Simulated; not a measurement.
Pulling on the C1–H3 bond in C2H6 (SMILES CC) (multiplicity 1 held, fragments rigid). Energies count from the point at 1.092 Å.
Geometry at that point (charge 0, multiplicity 1):
```xyz
8

C     -0.759     0.081    -0.013
C      0.759    -0.081     0.013
H     -1.219    -0.601    -0.731
H     -1.044     1.097    -0.294
H     -1.197    -0.125     0.965
H      1.044    -1.097     0.294
H      1.219     0.601     0.731
H      1.197     0.125    -0.965
```

R- and RO- levels are restricted; in cc, def2 and unpolarised 6-31G sets they are followed outwards from rest. U- levels take the lowest unrestricted solution at each point, which mixes spins at long bonds. Active spaces are followed from a long bond inwards. Curves can end on different states.

Cores are frozen in the correlated methods.

Programs: an electronic-structure code. Values without a source in brackets are computed.

Energies in kJ/mol.

```tsv
R (Å)	U-HF/cc-pVDZ	U-MP2/cc-pVDZ	R-SCS-MP2/cc-pVDZ	FIC-MRCISD+Q on CASSCF(2,2)/cc-pVDZ
0.873	130	138	139	140
0.983	26	30	31	31
1.092	0	0	0	0
1.201	17	13	12	12
1.310	55	49	47	45
1.474	132	121	118	113
1.638	213	198	194	183
1.911	307	355	312	286
2.184	344	416	408	360
2.511	361	444	494	415
2.948	367	455	564	447
3.494	369	459	592	458
```

Doubts at one or more of the structures used: a spin-contaminated determinant (U-HF/cc-pVDZ, U-MP2/cc-pVDZ); a restricted determinant that unrestricted orbitals would lower (R-SCS-MP2/cc-pVDZ).
